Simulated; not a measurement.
Job for the program: R-PBE0/def2-TZVPPD on CH4 (SMILES C) with ghost functions, monomers drawn apart or pushed together. Files ending in .json are basis or fitting sets from the Basis Set Exchange.

Input:
```yaml
crystal:
  periodic: [false, false, false]
  atoms:
    - {symbol: C, position_ang: [0.05535167, -0.12600641, 0.04638941]}
    - {symbol: H, position_ang: [-0.37250102, -1.04826816, 0.43674512]}
    - {symbol: H, position_ang: [-0.53475486, 0.72179821, 0.39153250]}
    - {symbol: H, position_ang: [1.07997198, -0.02251147, 0.39980190]}
    - {symbol: H, position_ang: [0.04670512, -0.15459481, -1.04226216]}
basis:
  gaussian:
    orbitals: def2-TZVPPD.json
    ghost_atoms:
      - {symbol: Si, position_ang: [1.04556963, 0.48402984, 4.74988564]}
      - {symbol: Si, position_ang: [-1.13991602, -0.26564278, 4.35352763]}
      - {symbol: H, position_ang: [1.77387764, -0.49425438, 5.59440326]}
      - {symbol: H, position_ang: [1.01613881, 1.78777752, 5.45704606]}
      - {symbol: H, position_ang: [1.78526376, 0.65322151, 3.47687277]}
      - {symbol: H, position_ang: [-1.12306247, -1.57710383, 3.66242216]}
      - {symbol: H, position_ang: [-1.88025614, 0.70639809, 3.51410642]}
      - {symbol: H, position_ang: [-1.85865091, -0.42068650, 5.64224874]}
hamiltonian:
  xc: {name: PBE0}
scf: {lower_state_search: off}
```

Program output:

```
WARN dft: RAYON_NUM_THREADS=1 ignored (pool sized by the plan → 1); use --threads N
Functional definition: PBE0
these checks for a lower state are left out or cut short: stability, starts, cluster_reference, orbital_swaps, neighbouring_geometries, increment
integrals: 0.25 GiB planned
1326 factors; their error is unknown
mean field: 1.81 GiB planned
mean field evaluation 1: about -1096.8666 eV, gradient 4.5e1 eV
mean field evaluation 2: about -1096.1757 eV, gradient 4.5e1 eV
mean field evaluation 4: about -1101.4031 eV, gradient 4.6e-2 eV
mean field evaluation 8: about -1101.3931 eV, gradient 1.6e-3 eV
mean field -1101.39312700 eV, -40.4754508661 hartree, gradient 1.7e-6 eV, S^2 0.000000; 0 other end points of the search recorded, 0 dependent functions left out
reference -1101.39315060 eV, -40.4754517334 hartree; 5, 5 occupied and 298, 298 virtual orbitals, 1326 factors
Total energy: -1101.39315060 eV, -40.4754517334 hartree
Checks for a lower state left out: stability, starts, cluster_reference, orbital_swaps, neighbouring_geometries, increment
```

The calculation finished and met its thresholds.

Cost: about 5 core-seconds (a rough figure).
